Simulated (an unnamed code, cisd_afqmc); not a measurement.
System: C2H3O, charge 0, doublet. C2H3O (SMILES C[C]=O, doublet).
B3LYP-D3(BJ)/def2-TZVP minimum from the unnamed code:
```
C
H 1 1.0907
H 1 1.0907 2 107.26
H 1 1.0931 2 110.55 3 120.60
C 1 1.5066 2 108.57 3 -117.14
O 5 1.1781 1 128.79 2 -121.85
```
Charge 0, spin multiplicity 2.

Atomisation energy term by term, kcal/mol (programs: unnamed code, cisd_afqmc). Open shells are spin-unrestricted; no spin-orbit coupling. Cores are frozen in correlated methods. Rows without X2C or -DK are non-relativistic. AFQMC is phaseless with a CISD trial state; ± is one standard error, without the phaseless bias. Outlying blocks are dropped, and bars are widened where a walk drifts. Over all cases where full CI ran beside it in this data, AFQMC minus full CI had a median of +0.1 mEh and passed +0.4 mEh in a tenth of the cases. CBS(X,Y): correlation extrapolated as X^-3, Hartree-Fock from the larger set. A bracket is a step between two methods taken in the basis named. '+ core + X2C': CCSD(T) terms for core correlation (cc-pwCVTZ) and scalar relativity (cc-pVTZ-DK). Where a partner has so few electrons that a lower coupled-cluster level is exact, that level stands in.

```
term                                                basis  kcal/mol
-----------------------  --------------------------------  --------
Hartree-Fock                                      cc-pVQZ    416.60
CCSD correlation                     CBS(cc-pVTZ,cc-pVQZ)    151.49
(T)                                  CBS(cc-pVTZ,cc-pVQZ)     11.87
CCSDT(Q) - CCSD(T)                                cc-pVDZ      0.88
core correlation                                cc-pwCVTZ      2.37
scalar relativity                         X2C, cc-pVTZ-DK     -0.47
minus zero-point energy  B3LYP-D3(BJ)/def2-TZVP, harmonic    -27.01
sum: D0                                                       555.7
```

The step beyond CCSD(T) by other levels: AFQMC/CISD in cc-pVDZ 0.82 ± 0.25; AFQMC/CISD in cc-pVTZ 0.67 ± 0.25 kcal/mol.
